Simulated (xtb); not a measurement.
xtb input:

```bash
xtb mol.xyz --gfnff --opt tight --chrg 0 --uhf 0
```
mol.xyz:
```
9

O      0.00698159    -0.00938093     1.15639185
C      0.01002135     1.09121187     0.35485194
C     -0.00584318    -1.09682594     0.33719784
C     -0.00057460     0.72400222    -0.94957313
C     -0.01096108    -0.70850213    -0.96113124
H      0.01993172     2.04136423     0.85814072
H     -0.00976940    -2.05501900     0.82508919
H     -0.00100663     1.38402074    -1.80017025
H     -0.02086345    -1.35463467    -1.82226699
```

**Question.** What final total energy does it print?

**Answer.** -1.72915 Eh (GFN-FF).
